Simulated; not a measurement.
System: zinc-blende AlP. Method: r²SCAN+rVV10 (plane waves, PAW).

Run with plane-wave cutoff 560 eV, 10×10×10 k mesh, Fermi–Dirac smearing 0.01 eV, scalar-relativistic PAW data made under PBE.

Pressure at four volumes; x = ln(V/20.447 Å³). One pressure is withheld.

```tsv
V (Å³/atom)	x	P (GPa)
19.220	-0.0619	?
19.629	-0.0408	4.08
20.447	0.0000	0.00
21.674	0.0583	-4.75
```

**Question.** Pass a parabola P(x) through the three rows shown, estimate the bulk modulus and its pressure derivative near zero pressure, and predict the withheld pressure.

**Answer.** Slopes between the rows: (0.00 − (4.08))/(0.0000 − (-0.0408)) = -100.00 and (-4.75 − (0.00))/(0.0583 − (0.0000)) = -81.48 GPa. Their difference over the span 0.0991 is c = 18.52/0.0991 = 186.9 GPa, so P(x) = 4.08 + (-100.00)(x − (-0.0408)) + 186.9 (x − (-0.0408))(x − (0.0000)). At the middle row B = −dP/dx = −[-100.00 + 186.9 × 0.0408] = 92.4 GPa, and B′ = dB/dP = 2c/B = 4.0. At x = -0.0619 the parabola gives 6.43 GPa; the run gives 6.45 GPa. The Birch–Murnaghan fit to the energies at all volumes has B0 = 91.9 GPa and B′ = 4.1.
